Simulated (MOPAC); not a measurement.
**PM6-D3H4 run of BCl2 (SMILES Cl[B]Cl)**

We compute a geometry optimisation of BCl2. 

The results are computed with MOPAC 23.2.5.

7 further runs of the same task are left out: 7 set aside as unsound or not needed.

### Step 1. The molecule

BCl2: 3 atoms, total charge 0, spin state doublet. SMILES: `Cl[B]Cl`. All atoms were displaced at random from a relaxed shape. The run starts from this shape.

Bond lengths: Cl1–B2 1.727 Å, B2–Cl3 1.718 Å. Angles: Cl1–B2–Cl3 125.4°.

### Step 2. A geometry optimisation at PM6-D3H4

The input, mol.mop:

```
GRADIENTS DISP GNORM=0.05 UHF EF MULLIK CYCLES=300 DOUBLET PM6-D3H4 THREADS=1 AUX(PRECISION=6)
optimise of BCl2
Cl[B]Cl
Cl     0.372749    -1.525275     0.025009
B     -0.466763    -0.039675    -0.243237
Cl     0.092294     1.517034     0.220633
```

Launch:

```bash
mopac mol.mop
```

mol.out:

```text
MOPAC v23.2.5
PM6-D3H4 CALCULATION RESULTS
[...]
 *  GNORM      - EXIT WHEN GRADIENT NORM DROPS BELOW 0.050
[...]
           Empirical Formula: Cl2 B  =     3 atoms
      MOLECULAR POINT GROUP   :   C2v
[...]
 CYCLE:     1 TIME:   0.016 TIME LEFT:  2.00D  GRAD.:    24.512 HEAT: -22.03790
[...]
 CYCLE:     8 TIME:   0.004 TIME LEFT:  2.00D  GRAD.:     0.028 HEAT: -23.63091
[...]
     SCF FIELD WAS ACHIEVED
[...]
                              SUM =        -23.63091 KCAL/MOL = FINAL HEAT OF FORMATION
          TOTAL ENERGY            =       -564.77858 EV
          ELECTRONIC ENERGY       =      -1044.99861 EV
          CORE-CORE REPULSION     =        480.22003 EV
          COSMO AREA              =         95.39 SQUARE ANGSTROMS
          COSMO VOLUME            =         78.93 CUBIC ANGSTROMS
          GRADIENT NORM           =          0.02824          =       0.01630 PER ATOM
          IONIZATION POTENTIAL    =          8.473528 EV
          ALPHA SOMO LUMO (EV)    =         -8.474 -0.568
          BETA  SOMO LUMO (EV)    =        -11.553 -1.146
          NO. OF ALPHA ELECTRONS  =          9
          NO. OF BETA  ELECTRONS  =          8
          MOLECULAR WEIGHT        =         81.7160         POINT GROUP:  C2v
[...]
                             CARTESIAN COORDINATES
   1   Cl        0.336487150    -1.587217213    -0.000706165
   2    B       -0.317653185    -0.034949264    -0.165501652
   3   Cl        0.046219316     1.576366721     0.203423699
           Empirical Formula: Cl2 B  =     3 atoms
      MOLECULAR POINT GROUP   :   C2v
[...]
              NET ATOMIC CHARGES AND DIPOLE CONTRIBUTIONS
  ATOM NO.   TYPE          CHARGE      No. of ELECS.   s-Pop       p-Pop       d-Pop
    1         Cl          -0.095610        7.0956     1.99044     5.10322     0.00195
    2          B           0.191293        2.8087     1.39533     1.41337
    3         Cl          -0.095683        7.0957     1.99044     5.10329     0.00195
 DIPOLE           X         Y         Z       TOTAL
 POINT-CHG.    -0.468    -0.028    -0.245     0.529
 HYBRID         0.513     0.030     0.269     0.580
 SUM            0.046     0.002     0.024     0.051
[...]
                    (S**2)  =    0.754383
[...]
 * JOB ENDED NORMALLY *
[...]
```

It took 0.1 s on 1 thread of Arm Neoverse N1, shared host.

Step by step:

```tsv
step	energy from the first frame kept (eV)	largest force (eV/Å)
0	0.0000	0.8375
1	-0.0193	0.4061
2	-0.0353	0.4184
3	-0.0646	0.4975
4	-0.0687	0.1668
5	-0.0691	0.0085
6	-0.0691	0.0023
7	-0.0691	0.0009
```

After the run. Bond lengths: Cl1–B2 1.693 Å, B2–Cl3 1.693 Å. Angles: Cl1–B2–Cl3 140.2°.

### Step 3. What came out

At PM6-D3H4:

| quantity | value |
| --- | --- |
| total energy at the end | -20.75523 Eh |
| dipole moment | 0.05 D |
| HOMO energy (over α and β) | -8.47 eV |
| LUMO energy (over α and β) | -1.15 eV |
| dispersion energy | -0.03 kJ/mol |
| heat of formation | -23.6 kcal/mol |
| ⟨S²⟩ | 0.754 |

**Reading.** At the final geometry: Bond lengths: Cl1–B2 1.693 Å, B2–Cl3 1.693 Å. Angles: Cl1–B2–Cl3 140.2°. The optimisation took 7 steps and changed the energy by -0.069 eV.
